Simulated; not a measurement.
# NH$_{4}$⁺ ··· CH$_{2}$O$_{2}$

The pair of NH$_{4}$⁺ (SMILES [NH4+], atoms 1–5) and CH$_{2}$O$_{2}$ (SMILES OC=O, atoms 6–10), both closed shells, in one local arrangement (a lower one may exist), relaxed at PBE0-D4/def2-TZVP:

```tsv
atom	x (Å)	y (Å)	z (Å)
N1	0.1471	-0.0319	-1.9534
H2	1.1111	0.1584	-2.2272
H3	-0.1242	-0.9459	-2.3140
H4	-0.4578	0.6800	-2.3619
H5	0.0743	-0.0097	-0.8826
O6	-0.0231	0.1643	2.8750
C7	-0.4020	-0.1403	1.6704
O8	0.2050	0.1654	0.6608
H9	0.8081	0.6680	2.8559
H10	-1.3384	-0.7085	1.6770
```

Computed with an electronic-structure code (basis: def2-TZVPPD, with def2-QZVPPD for the basis limit); correlated methods freeze the cores. B3LYP uses VWN-RPA correlation. Extrapolation: Hartree–Fock as exp(−7.88 √X), correlation as X^−2.97. Interaction energies count from these two fragments, frozen as in the pair, with the counterpoise correction; negative means bound.

(1) What is the interaction energy by CCSD(T) at an estimated basis limit (MP2 extrapolated from triple and quadruple zeta, plus CCSD(T) − MP2 in triple zeta)? (Judge from chemistry; the value comes from the calculation.)

(2) Which atoms make the shortest contact between the fragments?

No T1 diagnostic of these runs exceeds 0.018.

Results:

(1) Computed: -99.8 kJ/mol. Hartree–Fock alone gives -94.0 kJ/mol at the basis limit. It counts from the two fragments frozen as in the pair.

The same quantity by other methods in triple zeta, and each one's difference from that estimate:
```
   method  E_int (kJ/mol)  difference
   PBE-D4          -106.9        -7.1
revPBE-D4          -102.2        -2.4
  BLYP-D4          -103.6        -3.8
r2SCAN-D4          -105.6        -5.8
   B97M-V          -103.0        -3.2
  PBE0-D4          -107.3        -7.5
 B3LYP-D4          -105.5        -5.7
 HSE06-D4          -107.2        -7.4
  wB97X-V          -103.0        -3.2
  wB97M-V          -102.7        -2.9
   B2PLYP          -100.0        -0.2
       HF           -93.6         6.2
      MP2           -96.6         3.2
     CCSD           -95.9         3.9
  CCSD(T)           -96.8         3.0
```
Differences are method less estimate.

(2) H5 and O8, 1.56 Å apart.

Energy to bend the free fragments (PBE0-D4 minima) into their shapes in the pair, CCSD(T)/def2-TZVPPD: NH$_{4}$⁺ 5.1 kJ/mol; CH$_{2}$O$_{2}$ 5.2 kJ/mol. This must be added to the interaction energy to get the binding energy from relaxed fragments.

Basis-set superposition shift (counterpoise-corrected less uncorrected): CCSD(T) 3.2; MP2 3.3; HF 0.2; PBE0-D4 0.2; wB97M-V 0.2 kJ/mol.

For scale, one of the runs: CCSD(T)/def2-TZVPPD, 256 basis functions, launched by `dft run in.yaml --threads 4 --pin off --events-out ev --progress --plain --max-ram 9574MiB`. Time: 94 s of wall clock on 4 CPU threads of an AMD EPYC 7R43; the host was shared. Peak host memory: 6.1 GiB.
